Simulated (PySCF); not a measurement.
CH₃Cl, triplet, at the geometry of the source list (a higher spin typed on purpose: for a closed-shell molecule this is an excited state); PySCF with CASSCF(8,6)/def2-SVP.

The PySCF input:
```python
from pyscf import gto, scf, mcscf
import numpy

mol = gto.Mole()
mol.atom = '''
    C    -0.151000   -0.008000   -0.002100
    Cl    1.623600    0.085200    0.019600
    H    -0.447800   -0.654300   -0.822200
    H    -0.482200   -0.417800    0.947600
    H    -0.542700    0.994900   -0.142800
'''
mol.basis = 'def2-svp'
mol.charge = 0
mol.spin = 2
mol.verbose = 4
mol.build()

mf = scf.ROHF(mol)
mf.kernel()
mc = mcscf.CASSCF(mf, 6, 8)
mc.fix_spin_(ss=2.0)
mc.kernel()
occ = numpy.linalg.eigvalsh(mc.fcisolver.make_rdm1(mc.ci, mc.ncas, mc.nelecas))[::-1]
ss = mc.fcisolver.spin_square(mc.ci, mc.ncas, mc.nelecas)[0]
print('natural occupations', occ.round(4), ' <S^2>', round(ss, 4))
```

Q: What does PySCF print? Leave out banner, timings and long lists.

A: 
```
PySCF version 2.14.0

[INPUT] verbose = 4
[INPUT] num. atoms = 5
[INPUT] num. electrons = 26
[INPUT] charge = 0
[INPUT] spin (= nelec alpha-beta = 2S) = 2
[INPUT] symmetry False subgroup None
[INPUT] Mole.unit = angstrom
[INPUT] Symbol           X                Y                Z      unit          X                Y                Z       unit  Magmom
[...]
nuclear repulsion = 51.4918379280643
number of shells = 23
number of NR pGTOs = 81
number of NR cGTOs = 47
basis = def2-svp
ecp = {}

******** <class 'pyscf.scf.rohf.ROHF'> ********
method = ROHF
initial guess = minao
damping factor = 0
level_shift factor = 0
DIIS = <class 'pyscf.scf.diis.CDIIS'>
diis_start_cycle = 1
diis_space = 8
diis_damp = 0
SCF conv_tol = 1e-09
SCF conv_tol_grad = None
SCF max_cycles = 50
direct_scf = True
direct_scf_tol = 1e-13
num. doubly occ = 12  num. singly occ = 2
Set gradient conv threshold to 3.16228e-05
init E= -498.941446470898
[...]
cycle= 1 E= -498.593140041525  delta_E= 0.348  |g|= 0.23  |ddm|= 6.46
[...]
cycle= 2 E= -498.63592098955  delta_E= -0.0428  |g|= 0.216  |ddm|= 2.85
[...]
cycle= 3 E= -498.654293826506  delta_E= -0.0184  |g|= 0.0678  |ddm|= 0.28
[...]
cycle= 4 E= -498.663518047071  delta_E= -0.00922  |g|= 0.0288  |ddm|= 1.02
[...]
cycle= 5 E= -498.664192490179  delta_E= -0.000674  |g|= 0.00659  |ddm|= 0.19
[...]
cycle= 6 E= -498.664235423906  delta_E= -4.29e-05  |g|= 0.00194  |ddm|= 0.0635
[...]
cycle= 7 E= -498.664240072583  delta_E= -4.65e-06  |g|= 0.000705  |ddm|= 0.0334
[...]
cycle= 8 E= -498.664240479783  delta_E= -4.07e-07  |g|= 0.000111  |ddm|= 0.00286
[...]
cycle= 9 E= -498.664240497395  delta_E= -1.76e-08  |g|= 3.45e-05  |ddm|= 0.00218
[...]
cycle= 10 E= -498.664240500066  delta_E= -2.67e-09  |g|= 1.4e-05  |ddm|= 0.00021
[...]
cycle= 11 E= -498.664240500972  delta_E= -9.05e-10  |g|= 8.02e-06  |ddm|= 8.89e-05
[...]
Extra cycle  E= -498.664240501204  delta_E= -2.32e-10  |g|= 5.5e-06  |ddm|= 3.43e-05
converged SCF energy = -498.664240501204

******** <class 'pyscf.mcscf.mc1step.CASSCF'> ********
CAS (5e+3e, 6o), ncore = 9, nvir = 32
max_cycle_macro = 50
max_cycle_micro = 4
conv_tol = 1e-07
conv_tol_grad = None
orbital rotation max_stepsize = 0.02
orbital rotation threshold for CI restart = 0.01
augmented hessian ah_max_cycle = 30
augmented hessian ah_conv_tol = 1e-12
augmented hessian ah_linear dependence = 1e-14
augmented hessian ah_level shift = 1e-08
augmented hessian ah_start_tol = 2.5
augmented hessian ah_start_cycle = 3
[...]
CASCI E = -498.666826524377  S^2 = 2.0000000
[...]
macro iter  23 ( 24 JK    4 micro), CASSCF E = -498.682575439030  dE = -8.18916595e-06  S^2 = 2.0000000
               |grad[o]|=0.00149  |grad[c]|=0.000439  |ddm|=0.00172  |maxRot[o]|=0.0232
macro iter  24 ( 21 JK    4 micro), CASSCF E = -498.682577112765  dE = -1.67373423e-06  S^2 = 2.0000000
               |grad[o]|=0.0008  |grad[c]|=0.00118  |ddm|=0.00149  |maxRot[o]|=0.00581
macro iter  25 (  7 JK    2 micro), CASSCF E = -498.682600354526  dE = -2.32417617e-05  S^2 = 2.0000000
               |grad[o]|=0.000597  |grad[c]|=0.00179  |ddm|=0.00133  |maxRot[o]|=0.0436
macro iter  26 (  7 JK    2 micro), CASSCF E = -498.682612629433  dE = -1.22749066e-05  S^2 = 2.0000000
               |grad[o]|=0.000458  |grad[c]|=0.0029  |ddm|=0.00449  |maxRot[o]|=0.0549
macro iter  27 (  7 JK    2 micro), CASSCF E = -498.682621602766  dE = -8.97333331e-06  S^2 = 2.0000000
               |grad[o]|=0.000461  |grad[c]|=0.000724  |ddm|=0.00781  |maxRot[o]|=0.0426
macro iter  28 ( 12 JK    3 micro), CASSCF E = -498.682628923867  dE = -7.32110033e-06  S^2 = 2.0000000
               |grad[o]|=0.00093  |grad[c]|=0.00513  |ddm|=0.0196  |maxRot[o]|=0.103
macro iter  29 (  9 JK    3 micro), CASSCF E = -498.682628577617  dE =  3.46249919e-07  S^2 = 2.0000000
               |grad[o]|=0.00112  |grad[c]|=0.000784  |ddm|=0.00202  |maxRot[o]|=0.0524
macro iter  30 ( 21 JK    4 micro), CASSCF E = -498.682631738423  dE = -3.16080656e-06  S^2 = 2.0000000
               |grad[o]|=0.000393  |grad[c]|=0.000368  |ddm|=0.00065  |maxRot[o]|=0.0294
macro iter  31 (  7 JK    2 micro), CASSCF E = -498.682635241313  dE = -3.50289019e-06  S^2 = 2.0000000
               |grad[o]|=0.00029  |grad[c]|=0.000645  |ddm|=0.000929  |maxRot[o]|=0.037
macro iter  32 (  4 JK    1 micro), CASSCF E = -498.682635346579  dE = -1.05265883e-07  S^2 = 2.0000000
               |grad[o]|=0.000127  |grad[c]|=6.12e-05  |ddm|=0.000127  |maxRot[o]|=0.00527
macro iter  33 (  3 JK    1 micro), CASSCF E = -498.682635350215  dE = -3.63525032e-09  S^2 = 2.0000000
               |grad[o]|=4.07e-05  |grad[c]|=2.03e-05  |ddm|=5.5e-05  |maxRot[o]|=0.000662
1-step CASSCF converged in  33 macro (552 JK 113 micro) steps
CASSCF canonicalization
Density matrix diagonal elements [1.99430218 1.98209154 1.99715156 1.00515391 1.00335933 0.01794149]
CASSCF energy = -498.682635350215
CASCI E = -498.682635350215  E(CI) = -15.3074852579317  S^2 = 2.0000000
natural occupations [1.9989 1.9965 1.9807 1.0035 1.0025 0.0179]  <S^2> 2.0
```
